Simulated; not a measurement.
MnCl$_{2}$, first-principles data

MnCl$_{2}$:
```yaml
crystal:
  lattice:
    - [1.84677, 1.06624, 6.07397]
    - [-1.84677, 1.06624, 6.07397]
    - [0.00000, -2.13247, 6.07397]
  atoms:
    - { symbol: Mn, position: [0.00000, 0.00000, 0.00000] }
    - { symbol: Cl, position: [0.74258, 0.74258, 0.74258] }
    - { symbol: Cl, position: [0.25742, 0.25742, 0.25742] }
```
The run is spin-polarised; directions of the spins, atom by atom: ↑ 0 0.

Space group R-3m (No. 166); conventional cell a = b = 3.694 Å, c = 18.222 Å, α = β = 90.00°, γ = 120.00°.

Method: DFT-r²SCAN with PAW potentials. The cell and atoms are relaxed at this level. Other levels are named where they apply.

### Cell and energy

```
Item                                                           Value
-----------------------------------------------------  -------------
Volume per atom                                             23.92 Å³
Density                                                   2.91 g/cm³
Formation energy from the elements (no fitted shifts)  -1.55 eV/atom
```

### Electronic structure

```
Quantity                                                        Value
----------------------------------------  ---------------------------
Band gap                                           2.84 eV (indirect)
Valence-band maximum                                             at T
Conduction-band minimum                   at F (3 equivalent valleys)
Smallest direct gap on the standard path                      2.91 eV
```

### Magnetism

```
Quantity                   Value
--------------  ----------------
Magnetic order     ferromagnetic
Net moment      1.67 μB per atom
```

Measured values beside these (the calculation is for a static lattice, so differences also hold thermal and zero-point effects unless the basis says static lattice):

| quantity | measured | r²SCAN | basis and source |
|---|---|---|---|
| ΔH_f (eV/atom) | -1.66 | -1.55 | room temperature; 298 K; as given in CRC Handbook of Chemistry and Physics, Standard Thermodynamic Properties of Chemical Substances |

The workflow started from a Materials Project entry (that database holds measured and hypothetical structures alike); the Crystallography Open Database files this formula in space group No. 166, but the cells were not matched. Whether it is the stable phase at ambient conditions was not checked. The cell was relaxed with r²SCAN under the symmetry of its start; whether a distortion lowers the energy is not shown. Magnetic state: ferromagnetic, chosen from 4 collinear starts compared on coarse meshes (ties went to the first, and starts can fall back to one state), not a proven ground state. Other orbital occupations within this spin state were not tried. No Hubbard U is applied. A crystal of weakly bound layers computed without a dispersion correction: the cell and the soft elastic constants depend strongly on that. The references are the lowest solids computed at this level, not always the standard phases (solids in place of the gases). The manganese reference at this level is a Cmcm phase, not α-Mn.

Potentials: the later of the program's two PAW sets.
